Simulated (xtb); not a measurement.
xtb input (GFN-FF):

```bash
xtb mol.xyz --gfnff --opt tight --chrg 0 --uhf 0
```
mol.xyz:
```
2

Si    -0.00000000    -0.00000000    -0.55023073
O      0.00000000     0.00000000     0.96290378
```

Output:

```
           -------------------------------------------------
          |                Calculation Setup                |
           -------------------------------------------------

          ==================== Thresholds ====================
          CN  :   150.00000
          rep :   500.00000
          disp:  2500.00000
          HB1 :   250.00000
          HB2 :   450.00000

          Pauling EN used:
          Z : 8  EN :  3.44
          Z :14  EN :  1.90
          electric field strengths (au): 0.000

           -------------------------------------------------
          |           Force Field Initialization            |
           -------------------------------------------------

          distances ...
          ----------------------------------------
          generating topology and atomic info file ...
          pair mat ...
          computing topology distances matrix with Floyd-Warshall algo ...
          making topology EEQ charges ...
          #fragments for EEQ constrain: 1
          ----------------------------------------
          generating topology and atomic info file ...
          pair mat ...
          computing topology distances matrix with Floyd-Warshall algo ...
          making topology EEQ charges ...
          #fragments for EEQ constrain: 1
          rings ...
          # BATM   0
          # H in HB   0
          doing iterative Hueckel for 1 subsystem(s) ...

  atom   neighbors  erfCN metchar sp-hybrid imet pi  qest     coordinates
    1  Si      1    0.98   0.00         1    0    0   0.353   -0.000000   -0.000000   -1.039785
    2  O       1    0.98   0.00         1    0    0  -0.353    0.000000    0.000000    1.819624

          #atoms :   2
          #bonds :   1
          #angl  :   0
          #tors  :   0
          #nmol  :   1
          #optfrag :   1
           -------------------------------------------------
          |                   G F N - F F                   |
          |          A general generic force-field          |
          |                  Version 1.0.3                  |
           -------------------------------------------------
          Number of HB bonds (bound hydrogen)     0
          Number of HB bonds (unbound hydrogen)   0
          Number of XB bonds                      0

 E+G (total)                   0 d,  0 h,  0 min,  0.004 sec
 distance/D3 list               ...        0 min,  0.000 sec (  0.224%)
 non bonded repulsion           ...        0 min,  0.000 sec (  0.098%)
 dCN                            ...        0 min,  0.000 sec (  0.038%)
 EEQ energy and q               ...        0 min,  0.004 sec ( 97.609%)
 D3                             ...        0 min,  0.000 sec (  0.558%)
 EEQ gradient                   ...        0 min,  0.000 sec (  0.213%)
 bonds                          ...        0 min,  0.000 sec (  0.147%)
 bend and torsion               ...        0 min,  0.000 sec (  0.019%)
 bonded ATM                     ...        0 min,  0.000 sec (  0.013%)
 HB/XB (incl list setup)        ...        0 min,  0.000 sec (  0.832%)

         :::::::::::::::::::::::::::::::::::::::::::::::::::::
         ::                     SUMMARY                     ::
         :::::::::::::::::::::::::::::::::::::::::::::::::::::
         :: total energy              -0.231611991977 Eh    ::
         :: gradient norm              0.010404684498 Eh/a0 ::
         ::.................................................::
         :: bond energy               -0.184744381523 Eh    ::
         :: angle energy               0.000000000000 Eh    ::
         :: torsion energy             0.000000000000 Eh    ::
         :: repulsion energy           0.021657555905 Eh    ::
         :: electrostat energy        -0.068173178504 Eh    ::
         :: dispersion energy         -0.000351987855 Eh    ::
         :: HB energy                  0.000000000000 Eh    ::
         :: XB energy                  0.000000000000 Eh    ::
         :: bonded atm energy          0.000000000000 Eh    ::
         :: external energy            0.000000000000 Eh    ::
         :: add. restraining           0.000000000000 Eh    ::
         :: total charge               0.000000000000 e     ::
         :::::::::::::::::::::::::::::::::::::::::::::::::::::

      -----------------------------------------------------------
     |                   =====================                   |
     |                        A N C O P T                        |
     |                   =====================                   |
     |               Approximate Normal Coordinate               |
     |                Rational Function Optimizer                |
      -----------------------------------------------------------
      -----------------------------------------------------------
     |                   =====================                   |
     |                        A N C O P T                        |
     |                   =====================                   |
     |               Approximate Normal Coordinate               |
     |                Rational Function Optimizer                |
      -----------------------------------------------------------

          ...................................................
          :                      SETUP                      :
          :.................................................:
          :   optimization level             tight          :
          :   max. optcycles                   200          :
          :   ANC micro-cycles                  20          :
          :   degrees of freedom                 1          :
          :.................................................:
          :   RF solver                   davidson          :
          :   write xtbopt.log                true          :
          :   linear (good luck)              true          :
          :   energy convergence         0.1000000E-05 Eh   :
          :   grad. convergence          0.8000000E-03 Eh/α :
          :   maxmium RF displ.          1.0000000          :
          :   Hlow (freq-cutoff)         0.1000000E-01      :
          :   Hmax (freq-cutoff)         5.0000000          :
          :   S6 in model hess.         20.0000000          :
          ...................................................

generating ANC from exact Hessian ...
Using GFN-FF Lindh-Hessian
 Shifting diagonal of input Hessian by    0.0000000000000000
 Lowest  eigenvalues of input Hessian
    0.000000    0.000000    0.000000    0.000000    0.000000    2.320527
 Highest eigenvalues
    0.000000    0.000000    0.000000    0.000000    0.000000    2.320527

........................................................................
.............................. CYCLE    1 ..............................
........................................................................
     iter. time                 ...        0 min,  0.000 sec
 * total energy  :    -0.2316120 Eh     change        0.0000000E+00 Eh
   gradient norm :     0.0104047 Eh/α   predicted     0.0000000E+00 (   0.00%)
   displ. norm   :     0.0044837 α      lambda       -0.4665207E-04
   maximum displ.:     0.0044837 α      in ANC's #1, #1, #1, ...

........................................................................
.............................. CYCLE    2 ..............................
........................................................................
     iter. time                 ...        0 min,  0.000 sec
 * total energy  :    -0.2316474 Eh     change       -0.3536707E-04 Eh
   gradient norm :     0.0053586 Eh/α   predicted    -0.2332605E-04 ( -34.05%)
   displ. norm   :     0.0047613 α      lambda       -0.2551264E-04
   maximum displ.:     0.0047613 α      in ANC's #1, #1, #1, ...

........................................................................
.............................. CYCLE    3 ..............................
........................................................................
     iter. time                 ...        0 min,  0.000 sec
 * total energy  :    -0.2316600 Eh     change       -0.1259277E-04 Eh
   gradient norm :     0.0000834 Eh/α   predicted    -0.1275725E-04 (   1.31%)
   displ. norm   :     0.0001094 α      lambda       -0.7431954E-08
   maximum displ.:     0.0001094 α      in ANC's #1, #1, #1, ...

........................................................................
.............................. CYCLE    4 ..............................
........................................................................
     iter. time                 ...        0 min,  0.000 sec
 * total energy  :    -0.2316600 Eh     change       -0.2227524E-08 Eh
   gradient norm :     0.0000427 Eh/α   predicted    -0.3041542E-08 (  36.54%)
   displ. norm   :     0.0000370 α      lambda       -0.2472775E-09
   maximum displ.:     0.0000370 α      in ANC's #1, #1, #1, ...

   *** GEOMETRY OPTIMIZATION CONVERGED AFTER 4 ITERATIONS ***

------------------------------------------------------------------------
 total energy gain   :        -0.0000480 Eh       -0.0301 kcal/mol
 total RMSD          :         0.0064598 a0        0.0034 Å
 total power (kW/mol):        -0.0314811 (step) -214.7447 (real)
------------------------------------------------------------------------

 ANCopt (total)                0 d,  0 h,  0 min,  0.001 sec
 optimizer setup                ...        0 min,  0.000 sec ( 13.266%)
 model hessian                  ...        0 min,  0.000 sec (  2.701%)
 ANC generation                 ...        0 min,  0.000 sec ( 20.777%)
 coordinate transformation      ...        0 min,  0.000 sec (  2.482%)
 single point calculation       ...        0 min,  0.000 sec ( 16.173%)
 optimization log               ...        0 min,  0.000 sec ( 11.815%)
 hessian update                 ...        0 min,  0.000 sec (  0.829%)
 rational function              ...        0 min,  0.000 sec ( 12.661%)

================
 final structure:
================
2
 xtb: 6.7.1
Si           0.00000000000000        0.00000000000000       -0.54681235586131
O            0.00000000000000        0.00000000000000        0.95948540586131
Note: The following floating-point exceptions are signalling: IEEE_DIVIDE_BY_ZERO IEEE_UNDERFLOW_FLAG IEEE_DENORMAL
normal termination of xtb

 Bond Distances (Angstroems)
 ---------------------------
Si1-O2=1.5063        O2-Si1=1.5063
 Si O  Rav=1.5063 sigma=0.0000  Rmin=1.5063  Rmax=1.5063     1

 selected bond angles (degree)
 --------------------

 selected dihedral angles (degree)
 ---------------------------------

           -------------------------------------------------
          |                Final Singlepoint                |
           -------------------------------------------------
         :::::::::::::::::::::::::::::::::::::::::::::::::::::
         ::                     SUMMARY                     ::
         :::::::::::::::::::::::::::::::::::::::::::::::::::::
         :: total energy              -0.231659954039 Eh    ::
         :: gradient norm              0.000042664227 Eh/a0 ::
         ::.................................................::
         :: bond energy               -0.185582381685 Eh    ::
         :: angle energy               0.000000000000 Eh    ::
         :: torsion energy             0.000000000000 Eh    ::
         :: repulsion energy           0.022738282626 Eh    ::
         :: electrostat energy        -0.068463859260 Eh    ::
         :: dispersion energy         -0.000351995721 Eh    ::
         :: HB energy                  0.000000000000 Eh    ::
         :: XB energy                  0.000000000000 Eh    ::
         :: bonded atm energy          0.000000000000 Eh    ::
         :: external energy            0.000000000000 Eh    ::
         :: add. restraining           0.000000000000 Eh    ::
         :: total charge               0.000000000000 e     ::
         :::::::::::::::::::::::::::::::::::::::::::::::::::::

           -------------------------------------------------
          |                Property Printout                |
           -------------------------------------------------

molecular dipole:
                 x           y           z       tot (Debye)
 q only:        0.000       0.000      -1.275       3.241
           -------------------------------------------------
          |                Geometry Summary                 |
           -------------------------------------------------

      molecular mass/u    :       44.0849036
   center of mass at/Å    :        0.0000000       0.0000000      -0.0001430
  moments of inertia/u·Å² :        0.0000000E+00   0.2312692E+02   0.2312692E+02
rotational constants/cm⁻¹ :             Infinity   0.7289181E+00   0.7289181E+00

optimized geometry written to: xtbopt.xyz

           -------------------------------------------------
          | TOTAL ENERGY               -0.231659954039 Eh   |
          | GRADIENT NORM               0.000042664227 Eh/α |
           -------------------------------------------------
########################################################################
[WARNING] Runtime exception occurred
-1- gfnff_setup: Could not read topology file.
########################################################################

------------------------------------------------------------------------
------------------------------------------------------------------------
 total:
 SCF:
 ANC optimizer:
```
